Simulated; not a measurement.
# B2 (SMILES B#B) at 6 levels

Wanted: a comparison of 6 runs (UBHLYP/3-21G, UBHLYP/6-31G, UHSE06/6-31G, UPBE0/6-31G, RPA@PBE/3-21G, UCCSD/6-31G) of B2. 

The calculation is run with an electronic-structure code.

45 further runs of the same task are left out: 2 that didn't finish, 43 set aside as unsound or not needed.

### Step 1. The molecule

B2 has 2 atoms, charge 0, and is taken as a triplet. As SMILES, `B#B`. The B2–B1 distance was set to 1.756 Å, away from the relaxed value.

Bond lengths: B1–B2 1.756 Å.

### Step 2. The energy at UBHLYP/3-21G (run 1)

Contents of run.yaml:

```yaml
crystal:
  periodic: [false, false, false]
  atoms:
    - symbol: B
      position_ang: [0.000000, 0.000000, -0.351280]
    - symbol: B
      position_ang: [0.000000, 0.000000, 1.405120]
basis:
  gaussian: {orbitals: 3-21G.json}
magnetization: {spin_polarized: true, initial_magnetization: 2}
hamiltonian: {xc: {name: BHLYP}}
accuracy: high
```

The basis set 3-21G is read from a file made from the Basis Set Exchange's data (not shown).

Run with:

```bash
$ dft run run.yaml --threads 1 --pin off --max-ram 2610MiB --events-out events.jsonl --progress --plain --runs-dir runs
```

Log:

```text
Warning: RAYON_NUM_THREADS=1 ignored (pool sized by the plan → 1); use --threads N
Functional definition: BHLYP
  name "BHLYP"
  parameter a = 0.5
  exchange = (1 - a)*b88_x + a*exact_x
  correlation = lyp_c
385 factors; integrals over basis functions are off by at most 2.8e-9 eV
mean field evaluation 1: about -1335.5355 eV, gradient 2.4e0 eV
mean field evaluation 2: about -1335.5980 eV, gradient 5.1e-1 eV
mean field evaluation 4: about -1335.6051 eV, gradient 5.9e-2 eV
mean field evaluation 8: about -1335.6051 eV, gradient 1.1e-3 eV
mean field evaluation 16: about -1335.6051 eV, gradient 7.5e-7 eV
mean field evaluation 32: about -1335.6521 eV, gradient 4.0e-1 eV
mean field evaluation 64: about -1335.9082 eV, gradient 9.2e-2 eV
mean field evaluation 96: about -1335.9185 eV, gradient 2.4e-2 eV
mean field evaluation 128: about -1335.6017 eV, gradient 6.6e-2 eV
mean field -1335.91869485 eV, -49.0941065175 hartree, gradient 2.7e-8 eV, S^2 2.211208; 8 other end points of the search recorded, 0 dependent functions left out
reference -1335.91871327 eV, -49.0941071943 hartree; 6, 4 occupied and 12, 14 virtual orbitals, 385 factors
Total energy: -1335.91871327 eV, -49.0941071943 hartree
```

Wall time 15 s (1 thread of Arm Neoverse N1, shared host).

### Step 3. The energy at UBHLYP/6-31G (run 2)

Contents of run.yaml:

```yaml
crystal:
  periodic: [false, false, false]
  atoms:
    - {symbol: B, position_ang: [0.000000, 0.000000, -0.351280]}
    - {symbol: B, position_ang: [0.000000, 0.000000, 1.405120]}
basis:
  gaussian:
    orbitals: 6-31G
hamiltonian:
  xc: {name: BHLYP}
magnetization:
  spin_polarized: true
  initial_magnetization: 2
accuracy: high
```

Run with:

```bash
$ dft run run.yaml --threads 1 --pin off --max-ram 2610MiB --events-out events.jsonl --progress --plain --runs-dir runs
```

Log:

```text
Warning: RAYON_NUM_THREADS=1 ignored (pool sized by the plan → 1); use --threads N
[... 5 set-up lines as earlier in the session ...]
411 factors; integrals over basis functions are off by at most 2.2e-9 eV
mean field evaluation 1: about -1342.8681 eV, gradient 2.2e0 eV
mean field evaluation 2: about -1342.9294 eV, gradient 4.9e-1 eV
mean field evaluation 4: about -1342.9365 eV, gradient 5.4e-2 eV
mean field evaluation 8: about -1342.9366 eV, gradient 1.2e-3 eV
mean field evaluation 16: about -1342.9366 eV, gradient 4.4e-7 eV
mean field evaluation 32: about -1343.2178 eV, gradient 3.0e-2 eV
mean field evaluation 64: about -1342.9333 eV, gradient 5.6e-2 eV
mean field -1343.25595567 eV, -49.3637458791 hartree, gradient 3.4e-8 eV, S^2 2.273085; 9 other end points of the search recorded, 0 dependent functions left out
reference -1343.25597328 eV, -49.3637465264 hartree; 6, 4 occupied and 12, 14 virtual orbitals, 411 factors
Total energy: -1343.25597328 eV, -49.3637465264 hartree
```

It took 4.2 s on 1 thread of Arm Neoverse N1, shared host.

Run 3 isn't shown in full; the table further down has it.

### Step 4. A single-point energy at UPBE0/6-31G (run 4)

Contents of job.yaml:

```yaml
crystal:
  periodic: [false, false, false]
  atoms:
    - {symbol: B, position_ang: [0.000000, 0.000000, -0.351280]}
    - {symbol: B, position_ang: [0.000000, 0.000000, 1.405120]}
basis:
  gaussian: {orbitals: 6-31G}
magnetization: {spin_polarized: true, initial_magnetization: 2}
hamiltonian: {xc: {name: PBE0}}
accuracy: high
```

Run with:

```bash
$ dft run job.yaml --threads 1 --pin off --max-ram 2610MiB --events-out events.jsonl --progress --plain --runs-dir runs
```

Log:

```text
Warning: RAYON_NUM_THREADS=1 ignored (pool sized by the plan → 1); use --threads N
Functional definition: PBE0
  name "PBE0"
  parameter a = 0.25
  parameter kappa = 0.804
  parameter beta = 0.06672455060314922
  exchange = (1 - a)*pbe_x(kappa = kappa, mu = beta*pi^2/3) + a*exact_x
  correlation = pbe_c(beta = beta)
411 factors; integrals over basis functions are off by at most 2.2e-9 eV
mean field evaluation 1: about -1341.8524 eV, gradient 2.2e0 eV
mean field evaluation 2: about -1341.9052 eV, gradient 5.2e-1 eV
mean field evaluation 4: about -1341.9087 eV, gradient 1.4e-1 eV
mean field evaluation 8: about -1341.9089 eV, gradient 1.5e-3 eV
mean field evaluation 16: about -1341.9089 eV, gradient 1.3e-7 eV
mean field evaluation 32: about -1342.1007 eV, gradient 1.4e-1 eV
mean field evaluation 64: about -1342.0447 eV, gradient 7.3e-1 eV
mean field evaluation 96: about -1341.8512 eV, gradient 2.9e0 eV
mean field -1342.10194932 eV, -49.3213369281 hartree, gradient 8.2e-8 eV, S^2 2.541466; 8 other end points of the search recorded, 0 dependent functions left out
reference -1342.10195092 eV, -49.3213369869 hartree; 6, 4 occupied and 12, 14 virtual orbitals, 411 factors
Total energy: -1342.10195092 eV, -49.3213369869 hartree
```

Wall time 5.1 s (1 thread of Arm Neoverse N1, shared host).

Run 5 isn't shown in full; the table further down has it.

### Step 5. A single-point energy at UCCSD/6-31G (run 6)

Edit job.yaml of step 4 so:

```diff
@@ -7,4 +7,5 @@
   gaussian: {orbitals: 6-31G}
+scf: {omitted_lower_state_checks: [cluster_reference, increment]}
+accuracy: high
 magnetization: {spin_polarized: true, initial_magnetization: 2}
-hamiltonian: {xc: {name: PBE0}}
-accuracy: high
+correlation: {method: ccsd, frozen_orbitals: {B: 1}}
```

Run with:

```bash
$ dft run job.yaml --threads 1 --pin off --max-ram 2610MiB --events-out events.jsonl --progress --plain --runs-dir runs
```

Log:

```text
Warning: RAYON_NUM_THREADS=1 ignored (pool sized by the plan → 1); use --threads N
[... 21 lines left out ...]
2 core orbitals not correlated: weight in the atoms' cores, before any rotation towards them, 1.000 or more for the frozen orbitals, at most 0.000 for the correlated occupied ones
[... 62 lines left out ...]
Total energy: -1338.73289074 eV, -49.1975263089 hartree
Checks for a lower state left out: cluster_reference, increment
```

Run time: 1.1 s. Hardware: 1 thread of Arm Neoverse N1, shared host.

### Step 6. All runs side by side

```tsv
run	level	frozen core orbitals	energy (Eh)	⟨S²⟩	wall time
1	UBHLYP/3-21G	–	-49.094107	2.211	15 s
2	UBHLYP/6-31G	–	-49.363747	2.273	4.2 s
3	UHSE06/6-31G	–	-49.318125	2.532	8.7 s
4	UPBE0/6-31G	–	-49.321337	2.541	5.1 s
5	RPA@PBE/3-21G	2	-49.000742	2.287	6 s
6	UCCSD/6-31G	2	-49.197526	2.702	1.1 s
```

### Step 7. Results

| quantity | value |
| --- | --- |
| run 6: total energy | -49.19753 Eh |
| run 6: correlation energy (2 core orbitals frozen) | -91.9 mEh |
| run 6: ⟨S²⟩ of the reference determinant | 2.702 |
| run 6: T1 diagnostic | 0.210 |

What this shows: Totals of different functionals can't be ranked against each other. Spin contamination of the reference: run 6 ⟨S²⟩ = 2.70, run 4 ⟨S²⟩ = 2.54, run 3 ⟨S²⟩ = 2.53, run 5 ⟨S²⟩ = 2.29, run 2 ⟨S²⟩ = 2.27, run 1 ⟨S²⟩ = 2.21. Where it is this large, the reference is a mixture of spin states, and values that rest on it are in doubt. All runs together took 40 s, the longest 15 s.
